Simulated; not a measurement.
`CNC(F)(F)F` → `F[C](F)F`• + `C[NH]`•  (homolysis of the C–N bond)

Computed with an electronic-structure code on PBE0-D4/def2-TZVP structures; ΔE is electronic, products minus reactants. CCSD(T)/CBS adds triple-zeta CCSD(T) − MP2 to the extrapolated MP2 energy (def2 sets, frozen cores). Functionals use def2-TZVPP. HSE06 is defined as in plane-wave codes. Open shells (•) are unrestricted, without spin–orbit coupling.

(1) What is ΔE at CCSD(T)/CBS? (Estimate.)

(2) What do these levels give: PBE-D4, HSE06-D4, ωB97M-V, PBE-QIDH, BLYP, BHLYP, LC-ωPBE, HF/def2-TZVPP, MP2/def2-TZVPP, CCSD(T)/def2-TZVPP, MP2/CBS(def2), CCSD/CBS(def2)? (Estimate.)

(3) What do rigid-rotor, harmonic-oscillator terms from PBE0-D4/def2-TZVP frequencies (298.15 K, 1 bar) make of the CCSD(T)/CBS value? (Estimate.)

Largest T1 diagnostic among the species: 0.014.

## Answers

(1) Computed: +443.2 kJ/mol.

(2) The program gave: PBE-D4 417.4, HSE06-D4 421.0, ωB97M-V 444.1, PBE-QIDH 435.6, BLYP 379.0, BHLYP 398.8, LC-ωPBE 420.8, HF/def2-TZVPP 301.3, MP2/def2-TZVPP 458.8, CCSD(T)/def2-TZVPP 432.2, MP2/CBS(def2) 469.8, CCSD/CBS(def2) 432.9 kJ/mol.

(3) Computed: ΔZPE = -23.2 kJ/mol, ΔH = +424.7 kJ/mol, ΔS = 185 J/(mol·K), ΔG = +369.6 kJ/mol. Open shells count their whole term as degenerate.

Leaving LDA and LC-ωPBE aside and taking each functional with its dispersion term where it has one, the values, not all of them listed here, spread over 48.2 kJ/mol, from BLYP-D4 to ωB97M-V. LDA lies +94.4 kJ/mol from PBE without D4, its usual overbinding. From PBE to PBE0 (25 % exact exchange), in def2-TZVPP and without D4, ΔE moves by +5.1 kJ/mol.

Wall times of runs on species here (4 to 10 atoms): BLYP-D4/def2-TZVPP single point (3 runs), 1.1 to 2.7 s each; PBE0-D4/def2-TZVPP single point (3 runs), 1.1 to 4.1 s each; wB97M-V/def2-TZVPP single point (3 runs), 4.7 to 11 s each; PBE0-D4/def2-TZVP vibrational analysis (3 runs), 20 s to 2.9 min each. They ran on 2 to 4 threads of Intel Xeon Platinum 8259CL (where recorded). Some hosts were shared, so the times are rough. The program was a development build.
